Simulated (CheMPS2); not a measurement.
# DMRG/3-21G run of SiH4 (SMILES [H][Si]([H])([H])[H]), part 2 of 2

CheMPS2 1.8.12. Earlier steps stand in the parts before.

### Step 3. The doublet cation: a single-point energy at DMRG/3-21G

The input, integrals.py:

```python
from pyscf import ao2mo, cc, dft, gto, mcscf, mp, scf
from pyscf.tools import fcidump

mol = gto.M(atom="""
Si     0.00011338    -0.00007559     0.00017008
H      0.02135391    -0.03671738     2.76066310
H      2.59544435     0.02127832    -0.94063008
H     -1.31634542     2.26143525    -0.88008325
H     -1.30056621    -2.24592060    -0.94011985
""", basis="3-21g", unit="bohr", charge=1, spin=1, verbose=3)
print("basis functions = %d" % (mol.nao))
mf = scf.ROHF(mol)
mf.conv_tol = 1e-10
mf.max_cycle = 200
mf.kernel()
if not mf.converged:
    mf = mf.newton().run(mf.mo_coeff, mf.mo_occ)
print(f"SCF energy = {mf.e_tot:.10f}")
# MP2, CCSD and CCSD(T) with the same frozen core
ref = scf.UHF(mol).run(mf.make_rdm1(), conv_tol=1e-10)
pt = mp.MP2(ref, frozen=5).run()
mycc = cc.CCSD(ref, frozen=5)
mycc.max_cycle = 150
mycc.kernel()
print("MP2 total energy = %.10f" % (pt.e_tot))
if mycc.converged:
    print("CCSD total energy = %.10f" % (mycc.e_tot))
    print("CCSD(T) total energy = %.10f" % (mycc.e_tot + mycc.ccsd_t()))
# a few density functionals on the same geometry and basis
ks = dft.UKS(mol, xc="tpss").set(conv_tol=1e-9, verbose=3).run(mf.make_rdm1())
if ks.converged:
    print(f"E(TPSS) = {ks.e_tot:.8f}")
ks = dft.UKS(mol, xc="blyp").set(conv_tol=1e-9, verbose=3).run(mf.make_rdm1())
if ks.converged:
    print(f"E(BLYP) = {ks.e_tot:.8f}")
ks = dft.UKS(mol, xc="pbe").set(conv_tol=1e-9, verbose=3).run(mf.make_rdm1())
if ks.converged:
    print(f"E(PBE) = {ks.e_tot:.8f}")
ks = dft.UKS(mol, xc="pbe0").set(conv_tol=1e-9, verbose=3).run(mf.make_rdm1())
if ks.converged:
    print(f"E(PBE0) = {ks.e_tot:.8f}")
ks = dft.UKS(mol, xc="m06l").set(conv_tol=1e-9, verbose=3).run(mf.make_rdm1())
if ks.converged:
    print("E(M06-L) = %.8f" % (ks.e_tot))
# natural orbitals of MP2 give a compact matrix product state
occ_no, mo = mcscf.addons.make_natural_orbitals(mp.MP2(mf.to_uhf(), frozen=5).run())
mf.mo_coeff = mo
# FCIDUMP for the DMRG program
cas = mcscf.CASCI(mf, 16, 7)
h1, ecore = cas.get_h1eff()
fcidump.from_integrals("FCIDUMP", h1, cas.get_h2eff(), 16, 7, nuc=ecore, ms=1)
# FCI check
ci = mcscf.CASCI(mf, 16, (4, 3))
ci.fix_spin_(ss=0.75)
ci.fcisolver.conv_tol = 1e-10
ci.fcisolver.max_cycle = 200
ci.kernel()
print(f"E(FCI) = {ci.e_tot:.10f}")
```

The input, dmrg.input:

```
FCIDUMP = FCIDUMP
GROUP = 0
MULTIPLICITY = 2
NELECTRONS = 7
IRREP = 0
EXCITATION = 0
SWEEP_STATES = 150, 200, 200
SWEEP_ENERGY_CONV = 1e-04, 1e-04, 1e-06
SWEEP_MAX_SWEEPS = 2, 4, 6
SWEEP_NOISE_PREFAC = 0.05, 0.005, 0.0
SWEEP_DVDSON_RTOL = 1e-04, 1e-04, 1e-05
NOCC = 0
NACT = 16
NVIR = 0
MOLCAS_FIEDLER = TRUE
PRINT_CORR = TRUE
TMP_FOLDER = .
```

Run with:

```bash
$ python integrals.py && chemps2 --file=dmrg.input
```

What it wrote:

```text
$ python integrals.py
basis functions = 21
converged SCF energy = -289.23500322587
SCF energy = -289.2350032259
converged SCF energy = -289.237520365984  <S^2> = 0.75967849  2S+1 = 2.0096552
E(UMP2) = -289.290252496593  E_corr = -0.0527321306090633
E(SCS-UMP2) = -289.297771125418  E_corr = -0.0602507594332581
E(UCCSD) = -289.3128435376764  E_corr = -0.07532317169195892
MP2 total energy = -289.2902524966
CCSD total energy = -289.3128435377
UCCSD(T) correction = -0.00108040878695506
CCSD(T) total energy = -289.3139239465

WARN: HOMO -0.603378797226624 >= LUMO -0.603357823158098

converged SCF energy = -289.889399853299  <S^2> = 0.7553397  2S+1 = 2.0053326
E(TPSS) = -289.88939985

WARN: HOMO -0.589551285670399 >= LUMO -0.589530384063172

WARN: HOMO -0.58915503340301 >= LUMO -0.589089949797402

converged SCF energy = -289.847408622202  <S^2> = 0.75350258  2S+1 = 2.0034995
E(BLYP) = -289.84740862

WARN: HOMO -0.593159151675563 >= LUMO -0.593137655855022

converged SCF energy = -289.695667124275  <S^2> = 0.75247458  2S+1 = 2.0024731
E(PBE) = -289.69566712
converged SCF energy = -289.717600375525  <S^2> = 0.75517569  2S+1 = 2.005169
E(PBE0) = -289.71760038

WARN: HOMO -0.608068304871892 >= LUMO -0.608034097630274

converged SCF energy = -289.851608958507  <S^2> = 0.75256553  2S+1 = 2.0025639
E(M06-L) = -289.85160896
E(UMP2) = -289.287435153237  E_corr = -0.0524319273663407
E(SCS-UMP2) = -289.294926694226  E_corr = -0.0599234683557935
CASCI E = -289.314561081438  E(CI) = -12.7614641451930  S^2 = 0.7500000
E(FCI) = -289.3145610814

$ chemps2 --file=dmrg.input

Running chemps2 version 1.8.12 () with the following options:

   FCIDUMP            = FCIDUMP
   GROUP              = c1
   MULTIPLICITY       = 2
   NELECTRONS         = 7
   IRREP              = A
   EXCITATION         = 0
   SWEEP_STATES       = [ 150 ; 200 ; 200 ]
   SWEEP_ENERGY_CONV  = [ 0.0001 ; 0.0001 ; 1e-06 ]
   SWEEP_MAX_SWEEPS   = [ 2 ; 4 ; 6 ]
   SWEEP_NOISE_PREFAC = [ 0.05 ; 0.005 ; 0 ]
   SWEEP_DVDSON_RTOL  = [ 0.0001 ; 0.0001 ; 1e-05 ]
   NOCC               = [ 0 ]
   NACT               = [ 16 ]
   NVIR               = [ 0 ]
   MOLCAS_2RDM        =
   MOLCAS_3RDM        =
   MOLCAS_F4RDM       =
   MOLCAS_FOCK        =
   MOLCAS_FIEDLER     = TRUE
   MOLCAS_MPS         = FALSE
   MOLCAS_STATE_AVG   = FALSE
   PRINT_CORR         = TRUE
   TMP_FOLDER         = .

CheMPS2::Hamiltonian : Reading FCIDUMP file FCIDUMP
CheMPS2::Hamiltonian : Finished reading FCIDUMP file FCIDUMP
   EdmistonRuedenberg::FiedlerGlobal : Cost function at start = 192.640138371185
   EdmistonRuedenberg::FiedlerGlobal : Cost function at end   = 185.562546267223
   EdmistonRuedenberg::FiedlerGlobal : Reordering = [ 11, 14, 15, 3, 7, 0, 4, 12, 13, 10, 6, 5, 2, 1, 9, 8 ].

   CheMPS2: a spin-adapted implementation of DMRG for ab initio quantum chemistry

   Stats: nIt(DAVIDSON) = 14
Energy at sites (14, 15) is -284.617290910323
   Stats: nIt(DAVIDSON) = 21
Energy at sites (13, 14) is -285.554209252026
   Stats: nIt(DAVIDSON) = 54
Energy at sites (12, 13) is -286.928140258615
   Stats: nIt(DAVIDSON) = 31
Energy at sites (11, 12) is -287.64199845333
   Stats: nIt(DAVIDSON) = 29
Energy at sites (10, 11) is -287.729594444973
   Stats: nIt(DAVIDSON) = 25
Energy at sites (9, 10) is -287.888004300822
   Stats: nIt(DAVIDSON) = 14
Energy at sites (8, 9) is -287.892414088383
   Stats: nIt(DAVIDSON) = 15
Energy at sites (7, 8) is -288.133732127999
   Stats: nIt(DAVIDSON) = 25
Energy at sites (6, 7) is -288.384069140706
   Stats: nIt(DAVIDSON) = 17
Energy at sites (5, 6) is -289.283293141622
   Stats: nIt(DAVIDSON) = 14
Energy at sites (4, 5) is -289.31025886424
   Stats: nIt(DAVIDSON) = 3
Energy at sites (3, 4) is -289.310215413001
   Stats: nIt(DAVIDSON) = 1
Energy at sites (2, 3) is -289.310215413001
   Stats: nIt(DAVIDSON) = 1
Energy at sites (1, 2) is -289.310215413001
******************************************************************
***  Information on left sweep 0 of instruction 0:
***     Elapsed wall time        = 10.524068 seconds
***     Minimum energy           = -289.31025886424
***     Maximum discarded weight = 0
******************************************************************
   Stats: nIt(DAVIDSON) = 1
Energy at sites (0, 1) is -289.310215413001
   Stats: nIt(DAVIDSON) = 1
Energy at sites (1, 2) is -289.310215413001
   Stats: nIt(DAVIDSON) = 1
Energy at sites (2, 3) is -289.310215413001
   Stats: nIt(DAVIDSON) = 1
Energy at sites (3, 4) is -289.310215413001
   Stats: nIt(DAVIDSON) = 5
Energy at sites (4, 5) is -289.310258870645
   Stats: nIt(DAVIDSON) = 11
Energy at sites (5, 6) is -289.310337432115
   Stats: nIt(DAVIDSON) = 10
Energy at sites (6, 7) is -289.310398669162
   Stats: nIt(DAVIDSON) = 13
Energy at sites (7, 8) is -289.310649762095
   Stats: nIt(DAVIDSON) = 12
Energy at sites (8, 9) is -289.312181818972
   Stats: nIt(DAVIDSON) = 13
Energy at sites (9, 10) is -289.313233124927
   Stats: nIt(DAVIDSON) = 11
Energy at sites (10, 11) is -289.314466584722
   Stats: nIt(DAVIDSON) = 4
Energy at sites (11, 12) is -289.314469102893
   Stats: nIt(DAVIDSON) = 1
Energy at sites (12, 13) is -289.314469099481
   Stats: nIt(DAVIDSON) = 1
Energy at sites (13, 14) is -289.314469099481
******************************************************************
***  Information on right sweep 0 of instruction 0:
***     Elapsed wall time        = 5.209775 seconds
***     Minimum energy           = -289.314469102893
***     Maximum discarded weight = 9.68457290184811e-07
***     Energy difference with respect to previous leftright sweep = 289.314469099481
******************************************************************
[... 14 site updates ...]
******************************************************************
***  Information on left sweep 1 of instruction 0:
***     Elapsed wall time        = 2.573316 seconds
***     Minimum energy           = -289.314530930077
***     Maximum discarded weight = 1.28836822110374e-06
******************************************************************
[... 14 site updates ...]
******************************************************************
***  Information on right sweep 1 of instruction 0:
***     Elapsed wall time        = 1.663421 seconds
***     Minimum energy           = -289.314537263281
***     Maximum discarded weight = 1.31849452910187e-06
***     Energy difference with respect to previous leftright sweep = 6.4776266356148e-05
******************************************************************
***  Information on completed instruction 0:
***     The reduced virtual dimension DSU(2)               = 150
***     The total number of reduced MPS variables          = 68390
***     Minimum energy encountered during all instructions = -289.314537263281
***     Minimum energy encountered during the last sweep   = -289.314537263281
***     Maximum discarded weight during the last sweep     = 1.31849452910187e-06
******************************************************************
[... 14 site updates ...]
******************************************************************
***  Information on left sweep 0 of instruction 1:
***     Elapsed wall time        = 2.403712 seconds
***     Minimum energy           = -289.314549725003
***     Maximum discarded weight = 1.45618097104498e-07
******************************************************************
[... 14 site updates ...]
******************************************************************
***  Information on right sweep 0 of instruction 1:
***     Elapsed wall time        = 2.601479 seconds
***     Minimum energy           = -289.314553175881
***     Maximum discarded weight = 3.19112797313036e-07
***     Energy difference with respect to previous leftright sweep = 1.87195980743127e-05
******************************************************************
***  Information on completed instruction 1:
***     The reduced virtual dimension DSU(2)               = 200
***     The total number of reduced MPS variables          = 111967
***     Minimum energy encountered during all instructions = -289.314553175881
***     Minimum energy encountered during the last sweep   = -289.314553175881
***     Maximum discarded weight during the last sweep     = 3.19112797313036e-07
******************************************************************
[... 14 site updates ...]
******************************************************************
***  Information on left sweep 0 of instruction 2:
***     Elapsed wall time        = 5.180173 seconds
***     Minimum energy           = -289.314554054466
***     Maximum discarded weight = 3.25747931634904e-07
******************************************************************
[... 14 site updates ...]
******************************************************************
***  Information on right sweep 0 of instruction 2:
***     Elapsed wall time        = 3.384548 seconds
***     Minimum energy           = -289.314554276219
***     Maximum discarded weight = 3.31605052504961e-07
***     Energy difference with respect to previous leftright sweep = 4.71801399726246e-07
******************************************************************
***  Information on completed instruction 2:
***     The reduced virtual dimension DSU(2)               = 200
***     The total number of reduced MPS variables          = 111407
***     Minimum energy encountered during all instructions = -289.314554276219
***     Minimum energy encountered during the last sweep   = -289.314554276219
***     Maximum discarded weight during the last sweep     = 3.31605052504961e-07
******************************************************************
********************************************
***  2-RDM and Correlations calculation  ***
********************************************
   N(N-1)                     = 42
   Double trace of DMRG 2-RDM = 42.0000000000001
   Econst + 0.5 * trace(2DM-A * Ham) = -289.314553067147
   NOON of irrep A = [ 1.96901697465944 , 1.95453642745027 , 1.9541219586666 , 1.008946441577 , 0.031498959135988 , 0.0274270432490594 , 0.0273685042398017 , 0.0122447451521673 , 0.00394359522681607 , 0.00394264659736494 , 0.00297030294385121 , 0.00170030222686047 , 0.000842142548855611 , 0.000840779663301403 , 0.000387788279116256 , 0.000211388383531806 ].
   Single-orbital entropies (Hamiltonian index order is used!) = [ 0.189986053744837 , 0.176859185187928 , 0.177315765303471 , 0.804225798113023 , 0.148026809479788 , 0.126550355165361 , 0.12698917798799 , 0.0743849035624208 , 0.0264327000611143 , 0.0264374224247484 , 0.0213025126010712 , 0.0164090554492132 , 0.00845554580919016 , 0.00846359190486264 , 0.00486531132684573 , 0.00281325284830598 ].
   Idistance(0) = 0.877787866776986
   Idistance(1) = 3.27685197688968
   Idistance(2) = 18.3487543597535
***************************************************
***  Timing information 2-RDM and Correlations  ***
***************************************************
***     Elapsed wall time        = 1.625501 seconds
***************************************************
--------------------------------------------------------
Spin correlation function = 4 * ( < S_i^z S_j^z > - < S_i^z > * < S_j^z > )
Hamiltonian index order is used!

   Columns 1 to 8

    0.031514   -0.005568   -0.005566   -0.005318   -0.001879    0.000791    0.000808    0.002019
   -0.005568    0.018525   -0.007933   -0.000096    0.000396   -0.001447   -0.001388    0.000033
   -0.005566   -0.007933    0.018582   -0.000090    0.000390   -0.001369   -0.001470    0.000035
[... 12 lines of this table left out ...]
   -0.000006   -0.000015   -0.000015   -0.000023   -0.000034   -0.000016   -0.000016   -0.000026

   Columns 9 to 16

    0.000013    0.000014   -0.000892    0.000378    0.000035    0.000036   -0.000001   -0.000006
   -0.001496    0.000041    0.000153    0.000002   -0.000140   -0.000343   -0.000004   -0.000015
    0.000042   -0.001495    0.000153    0.000003   -0.000343   -0.000140   -0.000004   -0.000015
[... 12 lines of this table left out ...]
   -0.000005   -0.000005   -0.000008   -0.000008   -0.000017   -0.000017   -0.000008    0.000270

--------------------------------------------------------
Spin-flip correlation function = < S_i^+ S_j^- > + < S_i^- S_j^+ >
Hamiltonian index order is used!

   Columns 1 to 8

    0.031514   -0.005568   -0.005566   -0.005318   -0.001879    0.000791    0.000808    0.002019
   -0.005568    0.018525   -0.007933   -0.000096    0.000396   -0.001447   -0.001388    0.000033
   -0.005566   -0.007933    0.018582   -0.000090    0.000390   -0.001369   -0.001470    0.000035
[... 12 lines of this table left out ...]
   -0.000006   -0.000015   -0.000015   -0.000023   -0.000034   -0.000016   -0.000016   -0.000026

   Columns 9 to 16

    0.000013    0.000014   -0.000892    0.000378    0.000035    0.000036   -0.000001   -0.000006
   -0.001496    0.000041    0.000153    0.000002   -0.000140   -0.000343   -0.000004   -0.000015
    0.000042   -0.001495    0.000153    0.000003   -0.000343   -0.000140   -0.000004   -0.000015
[... 12 lines of this table left out ...]
   -0.000005   -0.000005   -0.000008   -0.000008   -0.000017   -0.000017   -0.000008    0.000270

--------------------------------------------------------
Density correlation function = < n_i n_j > - < n_i > * < n_j >
Hamiltonian index order is used!

   Columns 1 to 8

    0.047526    0.006883    0.006885   -0.010626   -0.013470   -0.007992   -0.008034   -0.012827
    0.006883    0.070903    0.009710   -0.009215   -0.022704   -0.029835   -0.014257   -0.001854
    0.006885    0.009710    0.071128   -0.009346   -0.022925   -0.014172   -0.029781   -0.001864
[... 12 lines of this table left out ...]
   -0.000169   -0.000158   -0.000158   -0.000034    0.000034    0.000027    0.000027    0.000036

   Columns 9 to 16

   -0.001543   -0.001542   -0.002487   -0.001731   -0.000316   -0.000316   -0.000241   -0.000169
   -0.004393   -0.001450   -0.001541   -0.000290   -0.000520   -0.000982   -0.000299   -0.000158
   -0.001450   -0.004393   -0.001542   -0.000291   -0.000981   -0.000521   -0.000300   -0.000158
[... 12 lines of this table left out ...]
    0.000009    0.000009    0.000008    0.000011    0.000018    0.000018    0.000008    0.000315

--------------------------------------------------------
Singlet diradical correlation function = < d_i,up d_j,down > + < d_i,down d_j,up > - < d_i,up > * < d_j,down > - < d_i,down > * < d_j,up >
Hamiltonian index order is used!

   Columns 1 to 8

   -0.000497    0.006159    0.006160   -0.002911    0.005635    0.002415    0.002428    0.002692
    0.006159   -0.000172    0.008699   -0.002396    0.003360    0.005882    0.003385    0.000423
    0.006160    0.008699   -0.000173   -0.002424    0.003367    0.003553    0.005403    0.000424
[... 12 lines of this table left out ...]
    0.000065    0.000034    0.000034   -0.000038    0.000034    0.000021    0.000021    0.000031

   Columns 9 to 16

    0.000573    0.000572    0.001229    0.000437    0.000119    0.000118    0.000065    0.000065
    0.001888    0.000549    0.000343    0.000103    0.000244    0.000462    0.000037    0.000034
    0.000461    0.002003    0.000343    0.000103    0.000492    0.000215    0.000037    0.000034
[... 12 lines of this table left out ...]
    0.000007    0.000007    0.000008    0.000009    0.000018    0.000018    0.000008   -0.000000

--------------------------------------------------------
Two-orbital mutual information = 0.5 * ( s1(i) + s1(j) - s2(i,j) ) * ( 1 - delta(i,j) )
Hamiltonian index order is used!

   Columns 1 to 8

    0           0.010827    0.010525    0.035718    0.016608    0.008755    0.008817    0.019892
    0.010827    0           0.019729    0.008714    0.024700    0.040876    0.013910    0.000975
    0.010525    0.019729    0           0.008797    0.024959    0.014339    0.038989    0.000982
[... 12 lines of this table left out ...]
    0.000211    0.000125    0.000125    0.000289    0.000141    0.000046    0.000046    0.000096

   Columns 9 to 16

    0.001655    0.001654    0.003856    0.002392    0.000309    0.000308    0.000335    0.000211
    0.007664    0.001601    0.001758    0.000159    0.000632    0.001934    0.000221    0.000125
    0.001379    0.008116    0.001757    0.000159    0.002000    0.000568    0.000221    0.000125
[... 12 lines of this table left out ...]
    0.000024    0.000023    0.000068    0.000071    0.000052    0.000052    0.000031    0

--------------------------------------------------------
```

It took 88 s on 1 thread of Intel Xeon 6975P-C (Granite Rapids), shared host; peak memory 0.35 GiB.

### Step 4. Results

What follows sums up all 2 parts.

Level: DMRG/3-21G, 5 core orbitals frozen.

| quantity | value |
| --- | --- |
| run 1, DMRG/3-21G: total energy | -289.77201 Eh |
| run 1, DMRG/3-21G: T1 diagnostic of the CCSD step | 0.008 |
| doublet cation: total energy | -289.31455 Eh |
| vertical ionisation energy (to the doublet cation) | 12.448 eV |

**Reading.** The vertical ionisation energy comes to 12.45 eV (1201 kJ/mol).
